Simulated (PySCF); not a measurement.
# carbon tetrafluoride (CF₄): spin-spin couplings at several levels of theory, part 2 of 2

PySCF 2.14.0. Atoms count from 0. Earlier steps stand in the parts before.

## 8. J couplings: CAM-B3LYP/pcJ-1

Job settings and geometry (Å):

```
{"job": {"kind": "j", "xc": "CAM-B3LYP", "basis": "pcJ-1"}, "charge": 0, "multiplicity": 1}
F      0.395217     1.098342    -0.607495
C      0.006781    -0.006829    -0.007546
F     -0.505313    -0.831577    -0.895570
F      1.039348    -0.576436     0.573918
F     -0.902453     0.282530     0.898792
```

Method: CAM-B3LYP/pcJ-1 indirect spin-spin coupling, non-relativistic, gas phase.

Log:

```text
coarse grid: 5432 points
cycle   1  E = -437.1511749439  dE =  9.954e-01  |g| = 1.096e+00  |ddm| = 1.896e+00
cycle   2  E = -437.0820958706  dE =  6.908e-02  |g| = 1.396e+00  |ddm| = 9.987e-01
cycle   3  E = -437.3478311773  dE = -2.657e-01  |g| = 4.681e-02  |ddm| = 5.188e-01
cycle   4  E = -437.3481166533  dE = -2.855e-04  |g| = 1.726e-02  |ddm| = 2.886e-02
cycle   5  E = -437.3481551622  dE = -3.851e-05  |g| = 1.538e-03  |ddm| = 8.989e-03
cycle   6  E = -437.3481557044  dE = -5.422e-07  |g| = 3.508e-04  |ddm| = 1.335e-03
final grid: 57624 points
cycle   7  E = -437.3928369204  dE = -1.612e-04  |g| = 4.051e-03  |ddm| = 7.867e-03
cycle   8  E = -437.3928366664  dE =  2.540e-07  |g| = 3.806e-03  |ddm| = 2.594e-03
cycle   9  E = -437.3928383754  dE = -1.709e-06  |g| = 4.640e-04  |ddm| = 1.455e-03
cycle  10  E = -437.3928384038  dE = -2.841e-08  |g| = 9.722e-05  |ddm| = 2.151e-04
cycle  11  E = -437.3928384052  dE = -1.401e-09  |g| = 1.713e-05  |ddm| = 4.771e-05
cycle  12  E = -437.3928384053  dE = -2.865e-11  |g| = 8.516e-06  |ddm| = 9.400e-06
converged SCF energy = -437.3928384053

Indirect spin-spin couplings (Hz)
  i      j    bonds     total        FC       PSO       DSO        SD
  0 F    1 C    1   -332.786  -296.516   -44.028     1.622     6.135
  0 F    2 F    2    -23.540    41.794   -98.664    -0.616    33.947
  0 F    3 F    2    -23.339    42.122   -98.672    -0.617    33.829
  0 F    4 F    2    -23.837    41.635   -98.848    -0.615    33.990
  1 C    2 F    1   -332.576  -296.238   -44.076     1.622     6.116
  1 C    3 F    1   -332.242  -295.768   -44.171     1.622     6.076
  1 C    4 F    1   -332.718  -296.430   -44.041     1.622     6.130
  2 F    3 F    2    -23.078    42.850   -99.091    -0.616    33.779
  2 F    4 F    2    -23.333    41.925   -98.573    -0.617    33.932
  3 F    4 F    2    -23.010    42.591   -98.806    -0.617    33.822
```

Wall time 11 s (1 thread of Arm Neoverse V1, shared host); peak memory 0.58 GiB.

In short: J(F0,C1) -332.6 Hz, J(F0,F2) -23.4 Hz (means over like pairs).

## 9. Spin-spin couplings: BHandHLYP/pcJ-1

Job settings and geometry (Å):

```
{"job": {"kind": "j", "xc": "BHandHLYP", "basis": "pcJ-1"}, "charge": 0, "multiplicity": 1}
F      0.395217     1.098342    -0.607495
C      0.006781    -0.006829    -0.007546
F     -0.505313    -0.831577    -0.895570
F      1.039348    -0.576436     0.573918
F     -0.902453     0.282530     0.898792
```

With the program's defaults for keys left out, this is: BHandHLYP/pcJ-1 indirect spin-spin coupling, non-relativistic, gas phase.

Log:

```text
coarse grid: 5432 points
cycle   1  E = -437.1117379404  dE =  9.905e-01  |g| = 1.041e+00  |ddm| = 1.907e+00
cycle   2  E = -437.1035755158  dE =  8.162e-03  |g| = 1.159e+00  |ddm| = 8.991e-01
cycle   3  E = -437.2914182089  dE = -1.878e-01  |g| = 4.529e-02  |ddm| = 4.481e-01
cycle   4  E = -437.2917132129  dE = -2.950e-04  |g| = 1.657e-02  |ddm| = 2.979e-02
cycle   5  E = -437.2917548009  dE = -4.159e-05  |g| = 1.440e-03  |ddm| = 9.276e-03
cycle   6  E = -437.2917553389  dE = -5.381e-07  |g| = 2.603e-04  |ddm| = 1.162e-03
final grid: 57624 points
cycle   7  E = -437.3206322569  dE = -6.866e-05  |g| = 2.951e-03  |ddm| = 5.678e-03
cycle   8  E = -437.3206323279  dE = -7.099e-08  |g| = 2.446e-03  |ddm| = 1.825e-03
cycle   9  E = -437.3206330434  dE = -7.155e-07  |g| = 3.024e-04  |ddm| = 9.574e-04
cycle  10  E = -437.3206330561  dE = -1.270e-08  |g| = 5.891e-05  |ddm| = 1.451e-04
cycle  11  E = -437.3206330567  dE = -5.336e-10  |g| = 7.123e-06  |ddm| = 2.877e-05
converged SCF energy = -437.3206330567

Indirect spin-spin couplings (Hz)
  i      j    bonds     total        FC       PSO       DSO        SD
  0 F    1 C    1   -296.307  -261.356   -42.923     1.620     6.351
  0 F    2 F    2     32.617    87.040   -89.731    -0.615    35.923
  0 F    3 F    2     32.786    87.348   -89.742    -0.616    35.797
  0 F    4 F    2     32.245    86.803   -89.908    -0.614    35.964
  1 C    2 F    1   -296.089  -261.065   -42.971     1.620     6.328
  1 C    3 F    1   -295.749  -260.581   -43.068     1.621     6.279
  1 C    4 F    1   -296.237  -261.265   -42.937     1.621     6.345
  2 F    3 F    2     33.070    88.105   -90.151    -0.615    35.731
  2 F    4 F    2     32.876    87.224   -89.643    -0.616    35.910
  3 F    4 F    2     33.212    87.915   -89.873    -0.616    35.786
```

Run time: 9.2 s. Hardware: 1 thread of Arm Neoverse V1, shared host; peak memory 0.58 GiB.

This run: J(F0,C1) -296.1 Hz, J(F0,F2) 32.8 Hz (means over like pairs).

## 10. J couplings: B3LYP/pcJ-0

Job settings and geometry (Å):

```
{"job": {"kind": "j", "xc": "B3LYP", "basis": "pcJ-0"}, "charge": 0, "multiplicity": 1}
F      0.395217     1.098342    -0.607495
C      0.006781    -0.006829    -0.007546
F     -0.505313    -0.831577    -0.895570
F      1.039348    -0.576436     0.573918
F     -0.902453     0.282530     0.898792
```

Level: B3LYP/pcJ-0 indirect spin-spin coupling, non-relativistic, gas phase.

Log:

```text
coarse grid: 5432 points
cycle   1  E = -436.3905145834  dE =  6.573e-01  |g| = 1.095e+00  |ddm| = 2.832e+00
cycle   2  E = -436.2124819407  dE =  1.780e-01  |g| = 1.618e+00  |ddm| = 1.481e+00
cycle   3  E = -436.6308576207  dE = -4.184e-01  |g| = 4.291e-02  |ddm| = 7.908e-01
cycle   4  E = -436.6311461650  dE = -2.885e-04  |g| = 4.285e-03  |ddm| = 2.060e-02
cycle   5  E = -436.6311490693  dE = -2.904e-06  |g| = 8.047e-04  |ddm| = 3.424e-03
final grid: 57624 points
cycle   6  E = -436.5113482105  dE = -1.187e-04  |g| = 4.157e-03  |ddm| = 5.503e-03
cycle   7  E = -436.5113476322  dE =  5.782e-07  |g| = 3.530e-03  |ddm| = 2.941e-03
cycle   8  E = -436.5113492773  dE = -1.645e-06  |g| = 8.756e-04  |ddm| = 2.117e-03
cycle   9  E = -436.5113493888  dE = -1.116e-07  |g| = 7.861e-05  |ddm| = 4.546e-04
cycle  10  E = -436.5113493896  dE = -7.443e-10  |g| = 1.678e-05  |ddm| = 4.474e-05
converged SCF energy = -436.5113493896

Indirect spin-spin couplings (Hz)
  i      j    bonds     total        FC       PSO       DSO        SD
  0 F    1 C    1   -526.213  -486.174   -47.941     1.808     6.093
  0 F    2 F    2   -230.096  -183.342   -89.720    -0.232    43.198
  0 F    3 F    2   -229.963  -183.034   -89.748    -0.232    43.051
  0 F    4 F    2   -230.491  -183.603   -89.912    -0.230    43.255
  1 C    2 F    1   -525.853  -485.742   -47.993     1.809     6.073
  1 C    3 F    1   -525.367  -485.109   -48.098     1.810     6.030
  1 C    4 F    1   -526.099  -486.040   -47.955     1.809     6.088
  2 F    3 F    2   -230.253  -182.820   -90.187    -0.231    42.985
  2 F    4 F    2   -229.878  -183.196   -89.626    -0.232    43.176
  3 F    4 F    2   -229.953  -182.867   -89.892    -0.232    43.038
```

It took 3.3 s on 1 thread of Arm Neoverse V1, shared host; peak memory 0.48 GiB.

Key values: J(F0,C1) -525.9 Hz, J(F0,F2) -230.1 Hz (means over like pairs).

## 11. Indirect couplings: B3LYP/pcJ-2

Settings changed since step 10:

```diff
@@ -1,2 +1,2 @@
-{"job": {"kind": "j", "xc": "B3LYP", "basis": "pcJ-0"}, "charge": 0, "multiplicity": 1}
+{"job": {"kind": "j", "xc": "B3LYP", "basis": "pcJ-2"}, "charge": 0, "multiplicity": 1}
 F      0.395217     1.098342    -0.607495
```

Level: B3LYP/pcJ-2 indirect spin-spin coupling, non-relativistic, gas phase.

Log:

```text
coarse grid: 5432 points
cycle   1  E = -437.5306198766  dE =  9.839e-01  |g| = 1.083e+00  |ddm| = 1.617e+00
cycle   2  E = -437.2961779541  dE =  2.344e-01  |g| = 1.729e+00  |ddm| = 8.707e-01
cycle   3  E = -437.7061979110  dE = -4.100e-01  |g| = 2.205e-02  |ddm| = 5.210e-01
cycle   4  E = -437.7062509399  dE = -5.303e-05  |g| = 1.232e-02  |ddm| = 1.432e-02
cycle   5  E = -437.7062685936  dE = -1.765e-05  |g| = 2.014e-03  |ddm| = 5.100e-03
cycle   6  E = -437.7062692052  dE = -6.116e-07  |g| = 5.798e-04  |ddm| = 9.855e-04
final grid: 57624 points
cycle   7  E = -437.6977063925  dE = -8.587e-05  |g| = 4.345e-03  |ddm| = 1.938e-02
cycle   8  E = -437.6977044202  dE =  1.972e-06  |g| = 5.669e-03  |ddm| = 2.930e-03
cycle   9  E = -437.6977084423  dE = -4.022e-06  |g| = 3.960e-04  |ddm| = 1.754e-03
cycle  10  E = -437.6977084611  dE = -1.885e-08  |g| = 1.961e-04  |ddm| = 2.099e-04
cycle  11  E = -437.6977084666  dE = -5.458e-09  |g| = 4.342e-05  |ddm| = 7.873e-05
cycle  12  E = -437.6977084669  dE = -2.590e-10  |g| = 3.672e-06  |ddm| = 1.494e-05
converged SCF energy = -437.6977084669

Indirect spin-spin couplings (Hz)
  i      j    bonds     total        FC       PSO       DSO        SD
  0 F    1 C    1   -343.475  -305.726   -44.905     1.591     5.565
  0 F    2 F    2    -32.941    35.563  -100.939    -0.674    33.109
  0 F    3 F    2    -32.890    35.742  -100.946    -0.675    32.989
  0 F    4 F    2    -33.466    35.179  -101.118    -0.672    33.145
  1 C    2 F    1   -343.241  -305.425   -44.952     1.591     5.546
  1 C    3 F    1   -342.893  -304.941   -45.048     1.591     5.504
  1 C    4 F    1   -343.401  -305.636   -44.917     1.591     5.561
  2 F    3 F    2    -32.766    36.354  -101.363    -0.674    32.917
  2 F    4 F    2    -32.580    35.833  -100.841    -0.674    33.103
  3 F    4 F    2    -32.384    36.389  -101.081    -0.675    32.983
```

Wall time 25 s (1 thread of Arm Neoverse V1, shared host); peak memory 0.85 GiB.

This run: J(F0,C1) -343.3 Hz, J(F0,F2) -32.8 Hz (means over like pairs).

## 12. J couplings: B3LYP/aug-cc-pVTZ-J

Job settings and geometry (Å):

```
{"job": {"kind": "j", "xc": "B3LYP", "basis": "aug-cc-pVTZ-J"}, "charge": 0, "multiplicity": 1}
F      0.395217     1.098342    -0.607495
C      0.006781    -0.006829    -0.007546
F     -0.505313    -0.831577    -0.895570
F      1.039348    -0.576436     0.573918
F     -0.902453     0.282530     0.898792
```

Level: B3LYP/aug-cc-pVTZ-J indirect spin-spin coupling, non-relativistic, gas phase.

Log:

```text
coarse grid: 5432 points
cycle   1  E = -437.5095625798  dE =  9.839e-01  |g| = 1.069e+00  |ddm| = 2.330e+00
cycle   2  E = -437.2803862023  dE =  2.292e-01  |g| = 1.709e+00  |ddm| = 1.641e+00
cycle   3  E = -437.6816924142  dE = -4.013e-01  |g| = 2.323e-02  |ddm| = 1.005e+00
cycle   4  E = -437.6817498058  dE = -5.739e-05  |g| = 1.370e-02  |ddm| = 2.105e-02
cycle   5  E = -437.6817727020  dE = -2.290e-05  |g| = 1.889e-03  |ddm| = 8.476e-03
cycle   6  E = -437.6817732443  dE = -5.422e-07  |g| = 5.424e-04  |ddm| = 1.878e-03
final grid: 57624 points
cycle   7  E = -437.6750983500  dE = -1.369e-04  |g| = 6.046e-03  |ddm| = 6.498e-02
cycle   8  E = -437.6750947643  dE =  3.586e-06  |g| = 7.691e-03  |ddm| = 7.846e-03
cycle   9  E = -437.6751020957  dE = -7.331e-06  |g| = 6.125e-04  |ddm| = 4.463e-03
cycle  10  E = -437.6751021444  dE = -4.868e-08  |g| = 2.594e-04  |ddm| = 5.418e-04
cycle  11  E = -437.6751021548  dE = -1.042e-08  |g| = 4.839e-05  |ddm| = 1.795e-04
cycle  12  E = -437.6751021551  dE = -3.156e-10  |g| = 4.763e-06  |ddm| = 2.977e-05
converged SCF energy = -437.6751021551

Indirect spin-spin couplings (Hz)
  i      j    bonds     total        FC       PSO       DSO        SD
  0 F    1 C    1   -347.419  -310.850   -42.956     1.614     4.774
  0 F    2 F    2    -29.548    38.705   -97.049    -0.622    29.419
  0 F    3 F    2    -29.472    38.898   -97.058    -0.624    29.311
  0 F    4 F    2    -30.065    38.326   -97.218    -0.621    29.448
  1 C    2 F    1   -347.177  -310.545   -43.002     1.613     4.757
  1 C    3 F    1   -346.817  -310.056   -43.094     1.614     4.720
  1 C    4 F    1   -347.348  -310.764   -42.968     1.614     4.770
  2 F    3 F    2    -29.274    39.562   -97.453    -0.622    29.239
  2 F    4 F    2    -29.185    38.975   -96.954    -0.623    29.418
  3 F    4 F    2    -28.952    39.549   -97.184    -0.623    29.307
```

Wall time 20 s (1 thread of Arm Neoverse V1, shared host); peak memory 0.76 GiB.

Key values: J(F0,C1) -347.2 Hz, J(F0,F2) -29.4 Hz (means over like pairs).

## 13. Comparing the runs: spin-spin couplings

Couplings (Hz), each a mean over the pairs like the one named, with basis size and wall time:

```csv
run,F0–C1,F0–F2,functions,time
LDA/pcJ-1,-364.5,-102.1,135,4.7 s
PBE/pcJ-1,-381.4,-86.6,135,7.7 s
KT2/pcJ-1,-403.5,-139.0,135,7.7 s
PBE0/pcJ-1,-341.7,-29.7,135,8.5 s
B97-2/pcJ-1,-340.5,-43.9,135,8.4 s
CAM-B3LYP/pcJ-1,-332.6,-23.4,135,11 s
BHandHLYP/pcJ-1,-296.1,32.8,135,9.2 s
B3LYP/pcJ-0,-525.9,-230.1,65,3.3 s
B3LYP/pcJ-2,-343.3,-32.8,255,25 s
B3LYP/aug-cc-pVTZ-J,-347.2,-29.4,230,20 s
```

## 14. Results

This closing draws on all 2 parts.

| quantity | value |
| --- | --- |
| point group | Td |
| rotational constants (main isotopes) | 5.77, 5.76, 5.76 GHz |
| largest coupling of the table (LDA/pcJ-1) | ¹J(F,C) F0–C1, -364.5 Hz |
| range of J(F0,C1), mean over like pairs | -525.9 to -296.1 Hz |

**Reading.** Single values in the summary come from the first run of each kind that ended normally (LDA/pcJ-1), which need not be the best level. Over 4 steps the energy fell by 0.034 eV; of the close pairs, C1–F3 changed most, 1.341 to 1.315 Å. Of the pairs tabulated at LDA/pcJ-1, F0–C1 (mean over like pairs) couples most strongly (-364.5 Hz; Fermi contact -326.0 Hz). Density functionals describe couplings to fluorine poorly, F–F couplings above all, so those rows are rough. The coupling F0–C1, as a mean over pairs of its kind, runs from -525.9 Hz (B3LYP/pcJ-0) to -296.1 Hz (BHandHLYP/pcJ-1).
